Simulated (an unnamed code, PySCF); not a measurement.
How the smallest direct gap on the k points sampled of zinc-blende AlAs moves with the method

No measured value is used here.

```tsv
level (code)	value (eV)	cell (Å³/atom)
revPBE (unnamed code)	1.75	23.89
dielectric-dependent PBE hybrid (unnamed code)	2.68	22.68
Hartree–Fock (unnamed code)	9.07	22.68
G0W0@PBE (PySCF)	…	22.68
```

Task: Complete the blanks.

Result: 
- G0W0@PBE (PySCF), value (eV): 2.87 ± 0.08

At these levels the smallest gap is indirect and lower: revPBE 1.59, dielectric-dependent PBE hybrid 1.98, Hartree–Fock 7.36, G0W0@PBE 2.12 eV. Computed values are for a static lattice. Levels without +SOC have no spin–orbit coupling; where heavier elements are present it shifts gaps, mostly down, and can invert bands.  The dielectric-dependent PBE hybrid took an exact-exchange fraction of 0.108 (1/ε∞ as computed). A ± on a computed value is a rough bar: the spread of its extrapolation, a floor set from checks against published values, or a statistical error. Values are at the measured cell; revPBE at the level's own relaxed cell. Cutoffs and k meshes differ between the levels. The unnamed code's density-functional and Hartree–Fock values are scalar-relativistic unless marked +SOC, with PAW data made under PBE.

The unnamed code is an electronic-structure program.
